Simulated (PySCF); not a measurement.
# CN− (cyanide) at HF/STO-3G

What is the vertical ionisation energy of CN− (cyanide) at HF/STO-3G? The job is set up through a Python script.

Program for the calculation: PySCF 2.14.0.

5 further runs of the same task are left out: 5 set aside as unsound or not needed.

### 1 Starting point

The species is CN− (2 atoms), meant as a singlet with charge -1. As SMILES, `[C-]#N`. The shape is that of a PBE0-D4/def2-TZVPD optimisation.

Bond lengths: C1–N2 1.170 Å.

### 2 The energy at HF/STO-3G

The input, input.py:

```python
from pyscf import gto, scf

system = gto.M(
    atom='C 0.499700 -0.161700 0.257300; N -0.499700 0.161700 -0.257300',
    max_memory=1860,
    verbose=3,
    spin=0,
    charge=-1,
    basis='sto-3g',
)

mf = scf.RHF(system)
mf.conv_tol = 1e-10
mf.kernel()
if not mf.converged:
    mf = mf.newton().run(mf.mo_coeff, mf.mo_occ)

e_tot = mf.e_tot
print(f'total energy: {e_tot:.8f} hartree')
```

Started as:

```sh
$ OMP_NUM_THREADS=1 python input.py
```

The program printed:

```text
converged SCF energy = -90.9375133699833
total energy: -90.93751337 hartree
```

It took 0.52 s on 1 thread of Arm Neoverse V2, shared host; peak memory 0.099 GiB.

### 3 Doublet neutral CN, same level

The input, input.xyz:

```xyz
2
CN
C      0.499700    -0.161700     0.257300
N     -0.499700     0.161700    -0.257300
```

The input, input.py:

```python
from pyscf import gto

mol = gto.Mole()
mol.atom = 'input.xyz'
mol.verbose = 4
mol.spin = 1
mol.basis = 'sto-3g'
mol.max_memory = 1860
mol.charge = 0
mol.build()

myscf = mol.UHF()
myscf.conv_tol = 1e-10
myscf.kernel()
if not myscf.converged:
    myscf = myscf.newton().run(myscf.mo_coeff, myscf.mo_occ)

etot = myscf.e_tot
print('Final energy', etot)
```

Started as:

```sh
$ OMP_NUM_THREADS=1 python input.py
```

The program printed:

```text
PySCF version 2.14.0

[INPUT] num. atoms = 2
[INPUT] num. electrons = 13
[INPUT] charge = 0
[INPUT] spin (= nelec alpha-beta = 2S) = 1
[INPUT] symmetry False subgroup None
[INPUT] Mole.unit = angstrom
[INPUT] Symbol           X                Y                Z      unit          X                Y                Z       unit  Magmom
[INPUT]  1 C      0.499700000000  -0.161700000000   0.257300000000 AA    0.944296144445  -0.305568714342   0.486226531851 Bohr   0.0
[INPUT]  2 N     -0.499700000000   0.161700000000  -0.257300000000 AA   -0.944296144445   0.305568714342  -0.486226531851 Bohr   0.0

nuclear repulsion = 19.0009562908665
number of shells = 6
number of NR pGTOs = 30
number of NR cGTOs = 10
basis = sto-3g
ecp = {}

[... 98 lines left out ...]
SCF not converged.
SCF energy = -90.978762578 after 50 cycles  <S^2> = 0.86560041  2S+1 = 2.1124397
[... 46 lines left out ...]
converged SCF energy = -91.0209770328536  <S^2> = 1.2634135  2S+1 = 2.4604174
Final energy -91.02097703285364
```

It took 0.78 s on 1 thread of Arm Neoverse V2, shared host; peak memory 0.12 GiB.

### 4 Results

Level: HF/STO-3G.

```
                                                          quantity         value
                                         singlet CN−: total energy  -90.93751 Eh
                                          singlet CN−: HOMO energy       1.23 eV
                                          singlet CN−: LUMO energy      22.14 eV
singlet CN−: HOMO–LUMO gap (to an unbound level, set by the basis)      20.91 eV
                                  doublet neutral CN: total energy  -91.02098 Eh
                                 doublet neutral CN: dipole moment        1.89 D
            doublet neutral CN: HOMO energy (highest over α and β)     -12.57 eV
             doublet neutral CN: LUMO energy (lowest over α and β)       3.69 eV
                                          doublet neutral CN: ⟨S²⟩         1.263
               vertical detachment energy (to the doublet neutral)     -2.271 eV
```

In words: The species is unbound against losing an electron at this level, by 2.27 eV (−219 kJ/mol); missing correlation or diffuse functions can give that sign where the real anion is bound. In a minimal basis such a difference can be off by several eV, whatever the method. The HOMO (singlet CN−) lies at positive energy, 1.23 eV: the electron is unbound at this level or held by a compact basis; values depend on the basis. ⟨S²⟩ (doublet neutral CN) is 1.26 where a pure doublet has 0.75: the reference is spin-contaminated.
